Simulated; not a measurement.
Rock-salt InTe (high-pressure phase) was calculated with PBE-D3(BJ) (PAW).

Numerical settings: plane-wave cutoff 500 eV, scalar-relativistic PAW data made under PBE.

Computed at the level's own relaxed cell.

Task: What does this level give for the equilibrium volume per atom and lattice parameter a?

Result: 
- equilibrium volume per atom: 29.58 Å³/atom
- lattice parameter a: 6.185 Å

Spin–orbit coupling is not included.

Static lattice: no zero-point or thermal effects.
